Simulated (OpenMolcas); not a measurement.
# C5H10O (SMILES CCCC(C)=O), step by step

Wanted: a series of 14 runs (UHF/ANO-R1, CASSCF(4,4)/ANO-R1, CASPT2(4,4)/ANO-R1) of C5H10O. The setting varied is the number of roots. 

Program for the calculation: OpenMolcas 26.06.

**1. Starting point**

C5H10O: 16 atoms, total charge 0, spin state singlet. SMILES: `CCCC(C)=O`. Geometry: relaxed at GFN2-xTB. This is one conformer, not always the lowest.

Bond lengths: C1–C2 1.524 Å, C2–C3 1.532 Å, C3–C4 1.515 Å, C4–C5 1.509 Å, C4–O6 1.205 Å, C1–H7 1.088 Å, C1–H8 1.088 Å, C1–H9 1.087 Å, C2–H10 1.091 Å, C2–H11 1.092 Å, C3–H12 1.093 Å, C3–H13 1.092 Å, C5–H14 1.087 Å, C5–H15 1.088 Å, C5–H16 1.087 Å. Some angles: C1–C2–C3 111.6°, C2–C3–C4 113.2°, C3–C4–C5 115.5°, C3–C4–O6 122.2°, C5–C4–O6 122.3°, C1–C2–H10 109.9°, C1–C2–H11 109.3°, C3–C2–H10 110.0°, C3–C2–H11 108.5°, C2–C1–H7 110.6°.

**2. A single-point energy at UHF/ANO-R1 (sfX2C, RICD fitting, scramble 0.25) (run 1)**

Contents of step1.input:

```
* C5H10O Hartree-Fock
&GATEWAY
Coord
16
angstrom
C       -0.534790       1.790900       0.164900
C       -0.978980       0.527230      -0.561750
C        0.217810      -0.274440      -1.082770
C        1.150730      -0.737510       0.017610
C        0.525840      -1.617050       1.072430
O        2.316410      -0.433270       0.040340
H       -1.397260       2.351310       0.518680
H        0.092850       1.546690       1.019260
H        0.040140       2.429060      -0.502000
H       -1.580960      -0.092970       0.104740
H       -1.607690       0.801960      -1.411690
H       -0.142290      -1.158920      -1.614060
H        0.792530       0.337370      -1.780900
H        1.303300      -2.085270       1.670430
H       -0.094250      -1.007530       1.726900
H       -0.103380      -2.377570       0.617880
Basis=ANO-R1
Group=NoSym
RICD
&SEWARD
&SCF
UHF
Scramble=0.25
PrOrbitals=1 1
```

Launch:

```
$ export MOLCAS_MEM=1860
$ pymolcas step1.input > step1.log
```

Output, shortened:

```text
--- Start Module: gateway ---
[...]
--- Stop Module: gateway /rc=_RC_ALL_IS_WELL_ ---
--- Start Module: seward ---
[...]
      Basis functions          134
--- Stop Module: seward /rc=_RC_ALL_IS_WELL_ ---
[...]
--- Start Module: scf ---
[...]
       Convergence after  20 Iterations
[...]
::    Total SCF energy                               -270.2404489572
[...]
      Total spin, S                                     0.0000000000
[...]
      Total electronic charge=   48.000000
      Total            charge=   -0.000000
[...]
      Dipole Moment (debye):
      Origin of the operator (angstrom)=    0.4519   -0.1151   -0.0427
                   X= -3.2670E+00               Y= -5.9958E-01               Z= -6.2967E-02           Total=  3.3222E+00
      Quadrupole Moment (debye*angstrom):
[...]
--- Stop Module: scf /rc=_RC_ALL_IS_WELL_ ---
[...]
```

It took 27 s on 1 thread of Arm Neoverse V1, shared host; peak memory 0.08 GiB.

**3. The excited states at CASSCF(4,4)/ANO-R1 (sfX2C, RICD fitting, 3 states averaged) (run 2)**

Contents of step2.input:

```
* C5H10O CASSCF

&GATEWAY
  COORD
  16
  angstrom
  C       -0.534790       1.790900       0.164900
  C       -0.978980       0.527230      -0.561750
  C        0.217810      -0.274440      -1.082770
  C        1.150730      -0.737510       0.017610
  C        0.525840      -1.617050       1.072430
  O        2.316410      -0.433270       0.040340
  H       -1.397260       2.351310       0.518680
  H        0.092850       1.546690       1.019260
  H        0.040140       2.429060      -0.502000
  H       -1.580960      -0.092970       0.104740
  H       -1.607690       0.801960      -1.411690
  H       -0.142290      -1.158920      -1.614060
  H        0.792530       0.337370      -1.780900
  H        1.303300      -2.085270       1.670430
  H       -0.094250      -1.007530       1.726900
  H       -0.103380      -2.377570       0.617880
  BASIS=ANO-R1
  GROUP=NoSym
  RICD

&SEWARD

&RASSCF
  FILEORB=$CurrDir/step1.UnaOrb
  SPIN=1
  NACTEL=4 0 0
  INACTIVE=22
  RAS2=4
  CIROOT=3 3 1
  ORBLISTING=Nothing
  ORBAPPEAR=Compact
```

Launch:

```
$ export MOLCAS_MEM=1860
$ pymolcas step2.input > step2.log
```

Output, shortened:

```text
--- Start Module: gateway ---
[...]
--- Stop Module: gateway /rc=_RC_ALL_IS_WELL_ ---
--- Start Module: seward ---
[...]
      Basis functions          134
--- Stop Module: seward /rc=_RC_ALL_IS_WELL_ ---
[...]
--- Start Module: rasscf ---
[...]
      Number of active orbitals                  4
[...]
      Spin quantum number                      0.0
[...]
      Active orbitals                            4
[...]
      Number of CSFs                            20
[...]
      Number of root(s) required                 3
[...]
      Convergence after 26 iterations
[...]
      printout of CI-coefficients larger than  0.05 for root  1
      energy=    -270.277460
      conf/sym  1111     Coeff  Weight
             1  2200  -0.90091 0.81165
             2  2ud0   0.41113 0.16902
             6  2020   0.07458 0.00556
            10  udud   0.05339 0.00285
            14  0202   0.05770 0.00333
            15  uudd   0.06819 0.00465
[...]
      Natural orbitals and occupation numbers for root  1
      sym 1:   1.982394   1.941533   0.058848   0.017225
      Natural orbitals and occupation numbers for root  2
      sym 1:   0.998853   1.999061   1.001218   0.000869
      Natural orbitals and occupation numbers for root  3
      sym 1:   1.920331   1.495932   0.509605   0.074132
      ************************************************************************************************************************
      *                                                    Final results                                                     *
[...]
::    RASSCF root number  1 Total energy:   -270.27746046
::    RASSCF root number  2 Total energy:   -270.09703178
::    RASSCF root number  3 Total energy:   -269.87998620
[...]
      Total electronic charge=   48.000000
      Total            charge=   -0.000000
[...]
      Dipole Moment (debye):
      Origin of the operator (angstrom)=    0.4519   -0.1151   -0.0427
                   X= -3.0243E+00               Y= -5.2882E-01               Z= -5.7051E-02           Total=  3.0707E+00
      Quadrupole Moment (debye*angstrom):
[...]
--- Stop Module: rasscf /rc=_RC_ALL_IS_WELL_ ---
[...]
```

It took 32 s on 1 thread of Arm Neoverse V1, shared host; peak memory 0.084 GiB.

The roots found:

```
excited state  energy (eV)
            1        4.910
            2       10.816
```

Run 3 isn't shown in full; the table further down has it.

**4. The distorted shape: the energy at CASPT2(4,4)/ANO-R1 (sfX2C, RICD fitting, ipea shift 0.25 Eh, pt2 variant SS) (run 4)**

Contents of step4.inp:

```
&GATEWAY
  Coord
  16
  angstrom
  C        0.402543       3.110208      -1.417327
  C       -0.041647       1.846538      -2.143977
  C        1.155143       1.044868      -2.664997
  C        2.088063       0.581798      -1.564617
  C        0.525840      -1.617050       1.072430
  O        3.253743       0.886038      -1.541887
  H       -0.459927       3.670618      -1.063547
  H        1.030183       2.865998      -0.562967
  H        0.977473       3.748368      -2.084227
  H       -0.643627       1.226338      -1.477487
  H       -0.670357       2.121268      -2.993917
  H        0.795043       0.160388      -3.196287
  H        1.729863       1.656678      -3.363127
  H        1.303300      -2.085270       1.670430
  H       -0.094250      -1.007530       1.726900
  H       -0.103380      -2.377570       0.617880
  Basis=ANO-R1
  Group=NoSym
  RICD

&SEWARD

&RASSCF
  FileOrb=$CurrDir/step2.RasOrb
  Spin=1
  Nactel=4 0 0
  Inactive=22
  Ras2=4
  OrbListing=Nothing
  OrbAppear=Compact

&CASPT2
  Imaginary=0.2

&RASSI
  NrOfJobIphs=1 all
  IphNames
  JOBMIX
  EJob
```

Launch:

```
$ export MOLCAS_MEM=1860
$ pymolcas step4.inp > step4.log
```

Output, shortened:

```text
--- Start Module: gateway ---
[...]
--- Stop Module: gateway /rc=_RC_ALL_IS_WELL_ ---
[...]
      Basis functions          134
[...]
      Number of active orbitals                  4
[...]
      Spin quantum number                      0.0
[...]
      Active orbitals                            4
[...]
      Number of CSFs                            20
[...]
      Number of root(s) required                 1
[...]
      Convergence after 50 iterations
[...]
      printout of CI-coefficients larger than  0.05 for root  1
      energy=    -270.148421
      conf/sym  1111     Coeff  Weight
             1  2200  -0.76016 0.57784
             6  2020   0.14086 0.01984
            14  0202   0.62212 0.38703
            20  0022  -0.11486 0.01319
      Natural orbitals and occupation numbers for root  1
      sym 1:   1.197464   1.931836   0.068165   0.802535
      ************************************************************************************************************************
      *                                                    Final results                                                     *
[...]
::    RASSCF root number  1 Total energy:   -270.14842100
[...]
      Total electronic charge=   48.000000
      Total            charge=   -0.000000
[...]
      Dipole Moment (debye):
      Origin of the operator (angstrom)=    1.2257    0.9739   -1.3488
                   X= -2.6636E+00               Y= -7.7179E-02               Z= -5.9902E-01           Total=  2.7312E+00
      Quadrupole Moment (debye*angstrom):
[...]
--- Start Module: caspt2 ---
[...]
      E2 (Variational):          -0.8498335175
      Total energy:            -270.9982545210
[...]
      Reference weight:           0.77979
[...]
::    CASPT2 Root  1     Total energy:   -270.99825452
[...]
--- Stop Module: caspt2 /rc=_RC_ALL_IS_WELL_ ---
[...]
--- Start Module: rassi ---
[...]
 ###    WARNING: EJOB used when HEFF is available, possible                  ###
 ###    extra interaction between states is ignored!                         ###
 ###############################################################################
[...]
::    RASSI State    1     Total energy:    -270.99825452102169
[...]
  SPIN-FREE ENERGIES:
  (Shifted by EMIN (a.u.) =       -270.9982545210)
 SF State       Relative EMIN(au)   Rel lowest level(eV)    D:o, cm**(-1)
     1             0.0000000000        0.0000000000              0.0000
[...]
--- Stop Module: rassi /rc=_RC_ALL_IS_WELL_ ---
[...]
```

It took 54 s on 1 thread of Arm Neoverse V1, shared host; peak memory 0.15 GiB.

Runs 5 to 13 aren't shown in full; the table further down has their settings and results.

**5. The distorted shape: a single-point energy at CASPT2(4,4)/ANO-R1 (sfX2C, RICD fitting, ipea shift 0.25 Eh, pt2 variant SS) (run 14)**

Contents of step14.inp:

```
&GATEWAY
COORD
16
angstrom
C        0.402543       3.110208      -1.417327
C       -0.041647       1.846538      -2.143977
C        1.155143       1.044868      -2.664997
C        2.088063       0.581798      -1.564617
C        0.525840      -1.617050       1.072430
O        3.253743       0.886038      -1.541887
H       -0.459927       3.670618      -1.063547
H        1.030183       2.865998      -0.562967
H        0.977473       3.748368      -2.084227
H       -0.643627       1.226338      -1.477487
H       -0.670357       2.121268      -2.993917
H        0.795043       0.160388      -3.196287
H        1.729863       1.656678      -3.363127
H        1.303300      -2.085270       1.670430
H       -0.094250      -1.007530       1.726900
H       -0.103380      -2.377570       0.617880
BASIS=ANO-R1
GROUP=NoSym
RICD
&SEWARD
&RASSCF
FILEORB=$CurrDir/step2.RasOrb
SPIN=1
NACTEL=4 0 0
INACTIVE=22
RAS2=4
ORBLISTING=Nothing
ORBAPPEAR=Compact
&CASPT2
IMAGINARY=0.2
&RASSI
NROFJOBIPHS=1 all
IPHNAMES
JOBMIX
EJOB
```

Launch:

```
$ export MOLCAS_MEM=1860
$ pymolcas step14.inp > step14.log
```

Output, shortened:

```text
--- Start Module: gateway ---
[...]
--- Stop Module: gateway /rc=_RC_ALL_IS_WELL_ ---
[...]
      Basis functions          134
[...]
      Number of active orbitals                  4
[...]
      Spin quantum number                      0.0
[...]
      Active orbitals                            4
[...]
      Number of CSFs                            20
[...]
      Number of root(s) required                 1
[...]
      Convergence after 50 iterations
[...]
      printout of CI-coefficients larger than  0.05 for root  1
      energy=    -270.148421
      conf/sym  1111     Coeff  Weight
             1  2200  -0.76016 0.57784
             6  2020   0.14086 0.01984
            14  0202   0.62212 0.38703
            20  0022  -0.11486 0.01319
      Natural orbitals and occupation numbers for root  1
      sym 1:   1.197464   1.931836   0.068165   0.802535
      ************************************************************************************************************************
      *                                                    Final results                                                     *
[...]
::    RASSCF root number  1 Total energy:   -270.14842100
[...]
      Total electronic charge=   48.000000
      Total            charge=   -0.000000
[...]
      Dipole Moment (debye):
      Origin of the operator (angstrom)=    1.2257    0.9739   -1.3488
                   X= -2.6636E+00               Y= -7.7179E-02               Z= -5.9902E-01           Total=  2.7312E+00
      Quadrupole Moment (debye*angstrom):
[...]
--- Start Module: caspt2 ---
[...]
      E2 (Variational):          -0.8498335175
      Total energy:            -270.9982545210
[...]
      Reference weight:           0.77979
[...]
::    CASPT2 Root  1     Total energy:   -270.99825452
[...]
--- Stop Module: caspt2 /rc=_RC_ALL_IS_WELL_ ---
[...]
--- Start Module: rassi ---
[...]
 ###    WARNING: EJOB used when HEFF is available, possible                  ###
 ###    extra interaction between states is ignored!                         ###
 ###############################################################################
[...]
::    RASSI State    1     Total energy:    -270.99825452102169
[...]
  SPIN-FREE ENERGIES:
  (Shifted by EMIN (a.u.) =       -270.9982545210)
 SF State       Relative EMIN(au)   Rel lowest level(eV)    D:o, cm**(-1)
     1             0.0000000000        0.0000000000              0.0000
[...]
--- Stop Module: rassi /rc=_RC_ALL_IS_WELL_ ---
[...]
```

Wall time 55 s (1 thread of Arm Neoverse V1, shared host); peak memory 0.15 GiB.

**6. All runs side by side**

```
run                                                                                            level  number of roots  frozen core orbitals       partner    energy (Eh)  dipole moment (D) of the reference  wall time
  1                                                  UHF/ANO-R1 (sfX2C, RICD fitting, scramble 0.25)                –                     –          base    -270.240449                                3.32       27 s
  2                                      CASSCF(4,4)/ANO-R1 (sfX2C, RICD fitting, 3 states averaged)                3                     –          base    -270.277460                                2.59       32 s
  3                     CASPT2(4,4)/ANO-R1 (sfX2C, RICD fitting, ipea shift 0.25 Eh, pt2 variant SS)                1               default          base  not converged                                   –    2.6 min
  4                     CASPT2(4,4)/ANO-R1 (sfX2C, RICD fitting, ipea shift 0.25 Eh, pt2 variant SS)                1                     6  C4–C5 3.77 Å    -270.998255                                2.73       54 s
  5  CASPT2(4,4)/ANO-R1 (sfX2C, RICD fitting, ipea shift 0.25 Eh, pt2 variant MS, 2 states averaged)                2                     6          base    -271.144856                                2.69       32 s
  6                     CASPT2(4,4)/ANO-R1 (sfX2C, RICD fitting, ipea shift 0.25 Eh, pt2 variant SS)                1                     6  C4–C5 3.77 Å    -270.998255                                2.73       55 s
  7  CASPT2(4,4)/ANO-R1 (sfX2C, RICD fitting, ipea shift 0.25 Eh, pt2 variant MS, 3 states averaged)                3                     6          base    -271.148221                                2.59       33 s
  8                     CASPT2(4,4)/ANO-R1 (sfX2C, RICD fitting, ipea shift 0.25 Eh, pt2 variant SS)                1                     6  C4–C5 3.77 Å    -270.998255                                2.73       55 s
  9  CASPT2(4,4)/ANO-R1 (sfX2C, RICD fitting, ipea shift 0.25 Eh, pt2 variant MS, 4 states averaged)                4                     6          base    -271.148123                                3.67       66 s
 10                     CASPT2(4,4)/ANO-R1 (sfX2C, RICD fitting, ipea shift 0.25 Eh, pt2 variant SS)                1                     6  C4–C5 3.77 Å    -270.998255                                2.73       56 s
 11  CASPT2(4,4)/ANO-R1 (sfX2C, RICD fitting, ipea shift 0.25 Eh, pt2 variant MS, 6 states averaged)                6                     6          base    -271.153003                                3.35       88 s
 12                     CASPT2(4,4)/ANO-R1 (sfX2C, RICD fitting, ipea shift 0.25 Eh, pt2 variant SS)                1                     6  C4–C5 3.77 Å    -270.998255                                2.73       55 s
 13  CASPT2(4,4)/ANO-R1 (sfX2C, RICD fitting, ipea shift 0.25 Eh, pt2 variant MS, 8 states averaged)                8                     6          base    -271.153969                                3.37       93 s
 14                     CASPT2(4,4)/ANO-R1 (sfX2C, RICD fitting, ipea shift 0.25 Eh, pt2 variant SS)                1                     6  C4–C5 3.77 Å    -270.998255                                2.73       55 s
```

**7. Summary of results**

| quantity | value |
| --- | --- |
| distorted shape, run 14: total energy | -270.99825 Eh |
| distorted shape, run 14: dipole moment (CASSCF density) | 2.73 D |

All runs together took 14 min, the longest 2.6 min. 1 of the 14 runs did not end normally.
